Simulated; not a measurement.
Species: Si2H4F, net charge 0, doublet state. SMILES: F[SiH][SiH3]
Geometry from a B3LYP-D3(BJ)/def2-TZVP optimisation:
```xyz
7

F      1.5659    -0.9339     0.4305
Si     0.8118     0.2504    -0.3742
Si    -1.4969     0.1987     0.0664
H      1.4706     1.5245     0.0329
H     -1.8092     0.3258     1.5123
H     -2.0982     1.3374    -0.6689
H     -2.0654    -1.0703    -0.4425
```
Charge 0, spin multiplicity 2.

Wanted: enthalpy of formation at 298 K, in kcal/mol. Conventions: six Cartesian d functions in 6-31G* and its kin unless marked 5d; no spin-orbit coupling; frozen cores in correlated levels; dispersion terms only where a functional's name holds one; UHF or UKS for open shells; non-relativistic. Basis-set limits of correlation are two-point, X^-3; Hartree-Fock from the larger set. First-principles rows: single points at B3LYP-D3(BJ) geometries, with unscaled harmonic terms from B3LYP/6-31G* at its own minima, enthalpies of formation by atomisation with measured atoms.

```json
[
 {"species": "F[SiH][SiH3]", "coefficient": "+1", "E at MP2/6-31G*, Eh": "-679.92181", "E at B3LYP/def2-TZVPD, Eh": "-681.34473", "H(298 K) - E, kcal/mol": "26.27"},
 {"species": "F atom", "coefficient": "-1", "E at MP2/6-31G*, Eh": "-99.48727", "E at B3LYP/def2-TZVPD, Eh": "-99.77110", "H(298 K) - E, kcal/mol": "-"},
 {"species": "H atom", "coefficient": "-4", "E at MP2/6-31G*, Eh": "-0.49823", "E at B3LYP/def2-TZVPD, Eh": "-0.50215", "H(298 K) - E, kcal/mol": "-"},
 {"species": "Si atom", "coefficient": "-2", "E at MP2/6-31G*, Eh": "-288.87203", "E at B3LYP/def2-TZVPD, Eh": "-289.39218", "H(298 K) - E, kcal/mol": "-"}
]
```

The atoms take no thermal term, since their enthalpies of formation at 0 K are used: the result is the sum of coefficient times E, plus the molecule's thermal term, plus number times (enthalpy of formation minus H(298) - H(0)) over the atoms. Measured values of the atoms (G2/97 table in ASE), kcal/mol:

| atom | number | enthalpy of formation of the gas at 0 K | H(298) - H(0) of the element's standard state |
|---|---|---|---|
| F | 1 | 18.47 | 1.05 |
| H | 4 | 51.63 | 1.01 |
| Si | 2 | 106.60 | 0.76 |

Coupled cluster is a level with limits of its own, used here on species with T1 under 0.025 (0.045 for open shells) and stable references: CCSD(T)/CBS(aug-cc-pV(T+d)Z,aug-cc-pV(Q+d)Z). Value to compare with, CCSD(T)/CBS(aug-cc-pV(T+d)Z,aug-cc-pV(Q+d)Z): -39.5 kcal/mol. 1 Eh = 627.5095 kcal/mol.

**Question.** Compute it at each level from the table, and compare with CCSD(T)/CBS(aug-cc-pV(T+d)Z,aug-cc-pV(Q+d)Z).

**Answer.** 
- MP2/6-31G*: the sum of coefficient times E is -0.69756 Eh, or -437.73 kcal/mol; the thermal terms add 26.27; the atoms' measured terms add 431.58. Result: 20.1 kcal/mol. Its difference against CCSD(T)/CBS(aug-cc-pV(T+d)Z,aug-cc-pV(Q+d)Z) is 59.6 kcal/mol.
- B3LYP/def2-TZVPD: the sum of coefficient times E is -0.78067 Eh, or -489.88 kcal/mol; the thermal terms add 26.27; the atoms' measured terms add 431.58. Result: -32.0 kcal/mol. Its difference against CCSD(T)/CBS(aug-cc-pV(T+d)Z,aug-cc-pV(Q+d)Z) is 7.5 kcal/mol.
